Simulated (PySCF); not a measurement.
Molecule: 2-methoxyethanol, C₃H₈O₂.

Cartesian coordinates in Å; atom numbers follow the order of the lines, from 1:
```xyz
13

C     1.937   -0.069    0.179
O     0.598    0.059    0.545
C    -0.307   -0.375   -0.432
C    -1.690   -0.018    0.063
O    -1.798    1.354    0.296
H     2.214   -1.125   -0.010
H     2.553    0.309    1.008
H     2.174    0.513   -0.733
H    -0.110    0.141   -1.394
H    -0.218   -1.467   -0.608
H    -2.438   -0.301   -0.694
H    -1.903   -0.612    0.976
H    -1.011    1.590    0.804
```

Geometry PBE0-D3(BJ)/def2-SVP throughout; GIAO in PySCF 2.14.0 with density-fitted response routines, gas phase, one conformer, non-relativistic; equivalent atoms averaged; functional PBE0.

For orientation, pcSseg-2 gives these shifts δ (against TMS, H2O at the same level): C3 78.4, C4 65.5, C1 61.3, O5 20.3, O2 13.1, H11/H12 3.60, H6/H7/H8 3.38, H9/H10 3.27, H13 1.65 ppm.

A run gave: C3 75.6, C4 63.0, C1 59.6, O5 24.4, O2 14.8, H11/H12 3.61, H6/H7/H8 3.36, H9/H10 3.12, H13 1.32 ppm (shifts δ (against TMS, H2O at the same level)).

Question: Which basis set was used in that run?
A. IGLO-III
B. pcSseg-1
C. pcSseg-0
D. 6-31G*

Answer: B. C3 tells them apart best: pcSseg-1 gives 75.6, IGLO-III gives 77.5, pcSseg-0 gives 79.2, 6-31G* gives 70.6 ppm.

Wall-clock times with 13 atoms in the input: PBE0/6-31G* NMR shielding, 4.2 s; PBE0/pcSseg-0 NMR shielding, 5.8 s; PBE0/pcSseg-1 NMR shielding, 10 s; PBE0/pcSseg-2 NMR shielding, 23 s; PBE0/IGLO-III NMR shielding, 37 s. They ran on one thread of Intel Xeon 6975P-C or Intel Xeon Platinum 8259CL (where recorded). This isn't a like-for-like benchmark. Some hosts were shared with other jobs.
